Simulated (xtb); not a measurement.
Input for xtb:
```
$ xtb mol.xyz --gfn 1 --chrg 0 --uhf 1 --json

# file mol.xyz
6

C     -0.00058846    -0.06735310     0.13145175
C      0.01272709     0.42165409     1.28692893
C     -0.00916618    -0.23508926    -1.20054090
H      0.00817204    -0.08669387     2.25254432
H      0.90933867    -0.33006222    -1.78374476
H     -0.93534543    -0.29851433    -1.77583821
```

Task: What does this run give for the partial charges in atom order, dipole moment, total energy?

Result: 
| Property | Value |
|---|---|
| partial charges in atom order | C1 0.00, C2 -0.10, C3 -0.05, H4 0.06, H5 0.05, H6 0.05 |
| dipole moment | 0.99 D |
| total energy | -7.801336 Ha |
